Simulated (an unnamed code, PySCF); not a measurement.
## N2 (SMILES N#N): values from several kinds of calculation

**Molecular properties.** Dipole moment: 0.00 D (PBE/def2-TZVPD, PySCF) [1]. Dipole moment: 0.00 D (PBE0/def2-TZVPD, PySCF) [2]. Dipole moment: 0.00 D (r2SCAN/def2-TZVPD, PySCF) [2]. Dipole moment: 0.00 D (r2SCAN/def2-TZVPD, PySCF) [1]. Dipole moment: 0.00 D (ωB97X/def2-TZVPD, PySCF) [1]. Highest occupied level: -10.26 eV (PBE/def2-TZVPD, PySCF) [1]. Highest occupied level: -12.20 eV (PBE0/def2-TZVPD, PySCF) [2]. Highest occupied level: -10.74 eV (r2SCAN/def2-TZVPD, PySCF) [2]. Highest occupied level: -10.74 eV (r2SCAN/def2-TZVPD, PySCF) [1]. Highest occupied level: -14.88 eV (ωB97X/def2-TZVPD, PySCF) [1]. Mean static polarisability: 11.9 bohr³ (PBE/def2-TZVPD, PySCF) [1]. Mean static polarisability: 11.6 bohr³ (PBE0/def2-TZVPD, PySCF) [2]. Mean static polarisability: 11.6 bohr³ (r2SCAN/def2-TZVPD, PySCF) [1]. Mean static polarisability: 11.7 bohr³ (r2SCAN/def2-TZVPD, PySCF) [2]. Mean static polarisability: 11.8 bohr³ (ωB97X/def2-TZVPD, PySCF) [1]. Orbital gap: 8.44 eV (PBE/def2-TZVPD, PySCF) [1]. Orbital gap: 11.73 eV (PBE0/def2-TZVPD, PySCF) [2]. Orbital gap: 9.22 eV (r2SCAN/def2-TZVPD, PySCF) [1]. Orbital gap: 9.20 eV (r2SCAN/def2-TZVPD, PySCF) [2]. Orbital gap: 16.92 eV (ωB97X/def2-TZVPD, PySCF) [1]. Atomisation energy: 228.1 kcal/mol (CCSD(T)/CBS(cc-pVQZ,cc-pV5Z) + [CCSDT(Q) - CCSD(T)]/cc-pVQZ + [CCSDTQ - CCSDT(Q)]/cc-pVDZ + core + X2C, the unnamed code) [3].

[1] gas phase, geometry PBE0-D3(BJ)/def2-TZVPD. [2] gas phase, geometry B3LYP-D3(BJ)/def2-TZVPD. [3] electronic, to ground-state atoms. No spin-orbit coupling.

Levels differ between rows, so values are not all on one footing.
